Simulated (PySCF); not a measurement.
How the method moves the HOMO and LUMO of `CCCCNC`

Compound: C5H13N.
SMILES with atom numbers: `[CH3:1][CH2:2][CH2:3][CH2:4][NH:5][CH3:6]` (hydrogens: H7, H8, H9 on C1; H10, H11 on C2; H12, H13 on C3; H14, H15 on C4; H16 on N5; H17, H18, H19 on C6)

Geometry (PBE0-D3(BJ)/def2-SVP, Å), atoms numbered from 1 in this order:
```
atom  x, y, z in Å
C1    -2.9743    0.7482   -0.1797
C2    -1.5523    0.5629   -0.6845
C3    -0.5887    0.0859    0.3920
C4     0.8285   -0.1274   -0.1105
N5     1.7211   -0.5146    0.9538
C6     3.0803   -0.7335    0.5339
H7    -3.6466    1.1017   -0.9762
H8    -3.0136    1.4833    0.6402
H9    -3.3868   -0.1973    0.2083
H10   -1.1817    1.5147   -1.1050
H11   -1.5474   -0.1555   -1.5234
H12   -0.9664   -0.8604    0.8236
H13   -0.5580    0.8084    1.2253
H14    0.8128   -0.8583   -0.9543
H15    1.2044    0.8164   -0.5474
H16    1.3589   -1.3421    1.4221
H17    3.5130    0.2096    0.1597
H18    3.2010   -1.4866   -0.2773
H19    3.6958   -1.0554    1.3876
```

Basis pcSseg-1 throughout (PySCF), one geometry. Geometry: PBE0-D3(BJ)/def2-SVP, one conformer, isolated molecule.

**Question.** How do the orbital energies, the gap and the dipole change with the method?

**Answer.** 
```tsv
method	kind	HOMO (eV)	LUMO (eV)	gap (eV)	μ (D)	SCF cycles
B97-D	GGA	-4.83	0.86	5.70	0.82	12
KT2	GGA	-4.97	0.63	5.60	0.80	13
KT3	GGA	-4.99	0.60	5.59	0.79	12
B3LYP	global hybrid	-6.02	1.22	7.24	0.87	12
PBE0	global hybrid	-6.25	1.55	7.80	0.90	12
mPW1PW91	global hybrid	-6.29	1.59	7.88	0.90	12
```

The HOMO spans 1.46 eV, from B97-D down to mPW1PW91, and the gap runs from 5.59 eV (KT3) to 7.88 eV (mPW1PW91). Over the methods B97-D (0 %), KT2 (0 %), KT3 (0 %), B3LYP (20 %), PBE0 (25 %), mPW1PW91 (25 %), a straight line through the gap against the share of exact exchange rises by 0.87 eV for each 10 % (correlation coefficient 0.998). The dipole ranges from 0.79 D (KT3) to 0.90 D (mPW1PW91). This basis has no diffuse functions.

The vertical ΔSCF ionisation energy at B3LYP/def2-SVPD is 8.60 eV; −ε(HOMO) comes closest to it with mPW1PW91 (6.29 eV).

Wall times with 19 atoms in the input: B3LYP/pcSseg-1 NMR shielding, 16 s; PBE0/pcSseg-1 NMR shielding, 17 s; mPW1PW91/pcSseg-1 NMR shielding, 17 s; B97-D/pcSseg-1 NMR shielding, 21 s; KT3/pcSseg-1 NMR shielding, 21 s; KT2/pcSseg-1 NMR shielding, 23 s; TDDFT B3LYP/def2-SVPD, 73 s. They ran on one thread of Arm Neoverse V1 (where recorded). The times give a sense of scale, and aren't a controlled comparison. Some hosts were shared with other jobs, which can slow a run.
